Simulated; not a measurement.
Two isomers of C5H7F: A = `CC1(C)C=C1F`, B = `CC1=C(F)CC1`.

Computed with an electronic-structure code on PBE0-D4/def2-TZVP structures; ΔE is electronic, products minus reactants. CCSD(T)/CBS is the MP2 limit (def2-TZVPP, def2-QZVPP) plus CCSD(T) − MP2 in def2-TZVPP, frozen cores. Functionals use def2-TZVPP. B3LYP here is the variant with VWN-RPA as its local correlation; programs differ in this.

Question: Which isomer does CCSD(T)/CBS put lower? Give the gap. (Estimate.)

Answer: The calculation gave: B, by 32.8 kcal/mol.

Question: Give E(B) − E(A) in kcal/mol with MP2/def2-TZVPP, B3LYP-D4, CCSD(T)/def2-TZVPP, B2PLYP, r2SCAN-D4, CCSD/def2-TZVPP, PBE0-D4. (Best estimate.)

Answer: The calculation gave: MP2/def2-TZVPP -32.1, B3LYP-D4 -32.5, CCSD(T)/def2-TZVPP -32.9, B2PLYP -32.5, r2SCAN-D4 -32.3, CCSD/def2-TZVPP -33.4, PBE0-D4 -33.8. None reverses the order clearly.

Largest T1 diagnostic: 0.011.

From PBE to PBE0 (25 % exact exchange), in def2-TZVPP and without D4, E(B) − E(A) moves by −1.5 kcal/mol. In def2-TZVPP, CCSD(T) changes the Hartree–Fock value by +2.5 kcal/mol (the triples alone add +0.5 kcal/mol) and MP2 changes it by +3.2 kcal/mol.

Wall-clock times of runs on species here (13 atoms): PBE0-D4/def2-TZVPP single point (2 runs), 3.1 to 3.5 s each; CCSD(T)/def2-TZVPP single point (2 runs), 5.1 to 5.8 min each. They ran on 4 threads of Arm Neoverse V1 or Arm Neoverse V2. The hosts were shared, and the program was a development build.
